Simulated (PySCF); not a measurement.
Species: C₃H₄N (doublet state).
Numbering: `[CH3:1][CH:2][C:3]#[N:4]` (hydrogens: H5, H6, H7 on C1; H8 on C2)

Cartesian coordinates in Å at the GFN2-xTB level; atoms count from 1:
```
atom  x, y, z in Å
C1    -0.944   -0.185    0.058
C2     0.351    0.501   -0.131
C3     1.548   -0.135    0.004
N4     2.567   -0.681    0.121
H5    -0.806   -1.232    0.315
H6    -1.545   -0.114   -0.853
H7    -1.518    0.306    0.849
H8     0.356    1.550   -0.387
```

Computed, not measured: UKS B3LYP, pcH-1 on C H N, non-relativistic, mean-field spin-orbit, GIAO (PySCF). Isolated species at its GFN2-xTB geometry, gas phase. The geometry wasn't refined by DFT: couplings that depend on bond lengths, twists or pyramidal angles can differ widely from those at the functional's own minimum. The SCF solution wasn't tested for stability.

Question: What are g_iso and the isotropic 13C coupling of C2?

Answer: g_iso = 2.00303 and a = +70.84 MHz, or +2.527 mT (Mulliken spin population +0.83). 13C makes up about 1.07 % of the natural element, so this concerns labelled samples or satellites.

Question: Take this nucleus alone (I = 1/2, g_N = 1.4048) with S = 1/2. Where do its 2 lines fall at 3.383 GHz to first order, to second order and exactly?

Answer: B0 = hν/(g μB) = 120.671 mT and a/B0 = 0.0209. B(1) = B0 − a·mI, B(2) = B(1) − a²[I(I+1) − mI²]/(2B0); the exact values solve the Breit–Rabi equation, nuclear Zeeman term included.

| mI | first order (mT) | second order (mT) | exact (mT) | exact − first order |
| --- | --- | --- | --- | --- |
| −1/2 | 121.934 | 121.921 | 121.921 | -0.013 |
| +1/2 | 119.407 | 119.394 | 119.394 | -0.013 |

Question: What levels remain at zero field?

Answer: F = I ± 1/2 = 1 and 0, at a·I/2 = +17.7 MHz and −a(I+1)/2 = -53.1 MHz, that is |a|(I + 1/2) = 70.8 MHz apart; F = 0 lies lower.

Other couplings of abundant isotopes, left aside here: 3 × 1H 67 MHz, 1 × 1H 55 MHz, 1 × 14N 10 MHz.

Class means assume fast exchange of nuclei equivalent by connectivity; if that motion is slow, each nucleus keeps its own coupling. The three 1H nuclei of mean +67.3 MHz run from 2.1 to 100.3 MHz in the frozen geometry.

The run took 15 s wall on one thread, Arm Neoverse N1, on a shared host.
